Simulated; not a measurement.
Species: C3H4, charge 0, singlet. C3H4 (propa-1,2-diene, SMILES C=C=C).
B3LYP-D3(BJ)/def2-TZVP minimum from the program:
```xyz
7

C      0.0000     0.0000     0.0000
C     -0.0052     0.0000     1.3001
C      0.0052     0.0000    -1.3001
H     -0.0108     0.9262     1.8632
H     -0.0040    -0.9263     1.8631
H      0.9337     0.0035    -1.8595
H     -0.9188    -0.0034    -1.8668
```
Charge 0, spin multiplicity 1.

Atomisation energy term by term, kcal/mol (programs: the program). UHF or UKS for unpaired electrons; spin-orbit terms are left out. Cores are frozen in correlated methods. Rows without X2C or -DK are non-relativistic. CBS(X,Y): correlation extrapolated as X^-3, Hartree-Fock from the larger set (Q,5: extrapolated as (X+1)exp(-9√X)). A bracket is a step between two methods taken in the basis named. 'core' is core correlation in cc-pwCVTZ, 'X2C' scalar relativity in cc-pVTZ-DK, both at CCSD(T). For partners of very few electrons the exact lower level stands in for a higher one.

```
term                                                basis  kcal/mol
-----------------------  --------------------------------  --------
Hartree-Fock                         CBS(cc-pVQZ,cc-pV5Z)    523.48
CCSD correlation                     CBS(cc-pVQZ,cc-pV5Z)    164.46
(T)                                  CBS(cc-pVQZ,cc-pV5Z)     12.33
CCSDT(Q) - CCSD(T)                                cc-pVDZ      0.60
core correlation                                cc-pwCVTZ      3.49
scalar relativity                         X2C, cc-pVTZ-DK     -0.47
minus zero-point energy  B3LYP-D3(BJ)/def2-TZVP, harmonic    -34.51
sum: D0                                                       669.4
```
